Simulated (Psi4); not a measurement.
# MgCl2 (SMILES [Cl][Mg][Cl]): ACPF/aug-pcseg-1

Aim: the energy change on altering one bond length of MgCl2 at ACPF/aug-pcseg-1, from 2 runs. 

The calculation is run with Psi4 1.11.

1 further run of the same task is left out (set aside as unsound or not needed).

## (1) The molecule

MgCl2: 3 atoms, total charge 0, spin state singlet. SMILES: `[Cl][Mg][Cl]`. Geometry: a GFN2-xTB relaxation, a rough one for these elements and not checked as a minimum.

Bond lengths: Mg1–Cl2 2.121 Å, Mg1–Cl3 2.119 Å. Angles: Cl2–Mg1–Cl3 178.9°.

## (2) The energy at ACPF/aug-pcseg-1

The input, cl2mg.dat:

```
memory 1600 mb

molecule molecule1 {
  0 1
  Mg    -0.012090    -0.006970    -0.000690
  Cl    -0.010090    -0.016320     2.119970
  Cl     0.022170     0.023290    -2.119290
}

set {
  basis aug-pcseg-1
  scf_type pk
}

energy_value = energy("acpf")
```

On the command line:

```console
$ psi4 -n 1 cl2mg.dat cl2mg.out
```

cl2mg.out:

```text
[...]
  Running in cs symmetry.
[...]
  Nuclear repulsion =  137.919675666028382
[...]
  Multiplicity = 1
[...]
  Nalpha       = 23
  Nbeta        = 23
[...]
    Number of basis functions: 68
[...]
   @RHF iter   1: -1118.63141279813453   -6.00246e-01   5.11296e-03 DIIS/ADIIS
[...]
   @RHF iter   9: -1118.68147257743635   -7.27596e-12   3.82575e-09 DIIS
[...]
    Orbital Energies [Eh]
    ---------------------
    Doubly Occupied:
       1Ap  -104.770354     2Ap  -104.770291     3Ap   -49.098591
       4Ap   -10.514640     5Ap   -10.514536     6Ap    -7.993820
       7Ap    -7.993716     1App   -7.991735     8Ap    -7.991735
       2App   -7.991636     9Ap    -7.991636    10Ap    -3.858054
      11Ap    -2.388613    12Ap    -2.384536     3App   -2.384536
      13Ap    -1.058100    14Ap    -1.053169    15Ap    -0.518337
      16Ap    -0.490474    17Ap    -0.462110     4App   -0.462110
       5App   -0.455554    18Ap    -0.455553
[...]
  @RHF Final Energy: -1118.68147257743635
   => Energetics <=
    Nuclear Repulsion Energy =            137.9196756660283825
    One-Electron Energy =               -1826.0146222378771199
    Two-Electron Energy =                 569.4134739944125840
    Total Energy =                      -1118.6814725774361250
[...]
 Multipole Moments:
 ------------------------------------------------------------------------------------
     Multipole            Electronic (a.u.)      Nuclear  (a.u.)        Total (a.u.)
 ------------------------------------------------------------------------------------
 L = 1.  Multiply by 2.5417464519 to convert [e a0] to [Debye]
 Dipole X            :          0.0339478            0.0100054            0.0439532
 Dipole Y            :         -0.0025125           -0.0004924           -0.0030050
 Dipole Z            :          0.0000000            0.0000000            0.0000000
 Magnitude           :                                                    0.0440558
[...]
      * SCS-MP2 total energy:                -1118.984144496524
[...]
      * MP2 total energy:                    -1118.996711569200
[...]
```

Run time: 9 s. Hardware: 1 thread of Intel Xeon Platinum 8259CL at 2.50GHz (Skylake/Cascade Lake), shared host; peak memory 0.27 GiB.

## (3) The distorted shape, same level

The input, cl2mg.xyz:

```xyz
3
Cl2Mg
Mg    -0.008664    -0.003944    -0.212534
Cl    -0.006664    -0.013294     1.908126
Cl     0.022170     0.023290    -2.119290
```

The input, cl2mg.py:

```python
import psi4

psi4.set_memory(1600000000)
psi4.set_num_threads(1)
psi4.core.set_output_file('cl2mg.out', False)

with open('cl2mg.xyz') as f:
    atoms = ''.join(f.readlines()[2:])
mol = psi4.geometry('0 1\n' + atoms + '')

options = {'basis': 'aug-pcseg-1', 'scf_type': 'pk'}
psi4.set_options(options)

e = psi4.energy('acpf')
print('E =', round(e, 9))
for k, v in sorted(psi4.core.scalar_variables().items()):
    print(f'{k:45s} {v:18.10f}')
```

On the command line:

```console
$ python cl2mg.py
```

cl2mg.out:

```text
[...]
  Running in cs symmetry.
[...]
  Nuclear repulsion =  145.477144842979726
[...]
  Multiplicity = 1
[...]
  Nalpha       = 23
  Nbeta        = 23
[...]
    Number of basis functions: 68
[...]
   @RHF iter   1: -1118.60319538883255   -4.72205e-01   5.12471e-03 DIIS/ADIIS
[...]
   @RHF iter  10: -1118.65147836530582   -6.82121e-13   1.41761e-09 DIIS
[...]
    Orbital Energies [Eh]
    ---------------------
    Doubly Occupied:
       1Ap  -104.768229     2Ap  -104.763294     3Ap   -49.072570
       4Ap   -10.519810     5Ap   -10.507716     6Ap    -7.999221
       7Ap    -7.996162     1App   -7.996162     8Ap    -7.986854
       9Ap    -7.984838     2App   -7.984838    10Ap    -3.843932
      11Ap    -2.377718    12Ap    -2.368273     3App   -2.368273
      13Ap    -1.080113    14Ap    -1.048731    15Ap    -0.531139
      16Ap    -0.490391     4App   -0.479167    17Ap    -0.479166
       5App   -0.452084    18Ap    -0.452083
[...]
  @RHF Final Energy: -1118.65147836530582
   => Energetics <=
    Nuclear Repulsion Energy =            145.4771448429797260
    One-Electron Energy =               -1841.1557201281573271
    Two-Electron Energy =                 577.0270969198717239
    Total Energy =                      -1118.6514783653060476
[...]
 Multipole Moments:
 ------------------------------------------------------------------------------------
     Multipole            Electronic (a.u.)      Nuclear  (a.u.)        Total (a.u.)
 ------------------------------------------------------------------------------------
 L = 1.  Multiply by 2.5417464519 to convert [e a0] to [Debye]
 Dipole X            :          0.0287458            0.0089345            0.0376803
 Dipole Y            :         -0.2673760           -0.0511313           -0.3185072
 Dipole Z            :          0.0000000            0.0000000            0.0000000
 Magnitude           :                                                    0.3207283
[...]
      * SCS-MP2 total energy:                -1118.952550597596
[...]
      * MP2 total energy:                    -1118.965151626191
[...]
```

On the terminal:

```text
E = -1118.993141088
ACPF CORRELATION ENERGY                            -0.3416627230
ACPF DOUBLES ENERGY                                -0.3416627229
ACPF OPPOSITE-SPIN CORRELATION ENERGY              -0.2584531204
ACPF SAME-SPIN CORRELATION ENERGY                  -0.0832096026
ACPF SINGLES ENERGY                                 0.0000000000
ACPF TOTAL ENERGY                               -1118.9931410883
CURRENT CORRELATION ENERGY                         -0.3416627230
CURRENT ENERGY                                  -1118.9931410883
CURRENT REFERENCE ENERGY                        -1118.6514783653
DD SOLVATION ENERGY                                 0.0000000000
HF KINETIC ENERGY                                1120.6505792906
HF POTENTIAL ENERGY                             -2239.3020576559
HF TOTAL ENERGY                                 -1118.6514783653
HF VIRIAL RATIO                                     1.9982161247
MP2 CORRELATION ENERGY                             -0.3136732609
MP2 DOUBLES ENERGY                                 -0.3136732609
MP2 OPPOSITE-SPIN CORRELATION ENERGY               -0.2267474754
MP2 SAME-SPIN CORRELATION ENERGY                   -0.0869257855
MP2 SINGLES ENERGY                                  0.0000000000
MP2 TOTAL ENERGY                                -1118.9651516262
NUCLEAR REPULSION ENERGY                          145.4771448430
ONE-ELECTRON ENERGY                             -1841.1557201282
PCM POLARIZATION ENERGY                             0.0000000000
PE ENERGY                                           0.0000000000
SCF ITERATION ENERGY                            -1118.6514783653
SCF ITERATIONS                                     10.0000000000
SCF TOTAL ENERGY                                -1118.6514783653
TWO-ELECTRON ENERGY                               577.0270969199
```

Run time: 9.9 s. Hardware: 1 thread of Intel Xeon Platinum 8259CL at 2.50GHz (Skylake/Cascade Lake), shared host; peak memory 0.27 GiB.

## (4) Summary of results

Level: ACPF/aug-pcseg-1.

| quantity | value |
| --- | --- |
| first shape: total energy | -1119.02488 Eh |
| first shape: HOMO energy (Hartree–Fock orbitals) | -12.40 eV |
| first shape: LUMO energy (Hartree–Fock orbitals) | 0.15 eV |
| first shape: HOMO–LUMO gap (Hartree–Fock orbitals) | 12.54 eV |
| first shape: correlation energy | -343.4 mEh |
| distorted shape: total energy | -1118.99314 Eh |
| distorted shape: HOMO energy (Hartree–Fock orbitals) | -12.30 eV |
| distorted shape: LUMO energy (Hartree–Fock orbitals) | 0.24 eV |
| distorted shape: HOMO–LUMO gap (Hartree–Fock orbitals) | 12.54 eV |
| distorted shape: correlation energy | -341.7 mEh |
| energy change with the Mg1–Cl3 bond shortened from 2.119 to 1.907 Å | 0.864 eV |

With the Mg1–Cl3 bond shortened from 2.119 to 1.907 Å the energy rises by 0.86 eV (83.3 kJ/mol). The first shape isn't relaxed at this level, so the change isn't measured from a minimum.
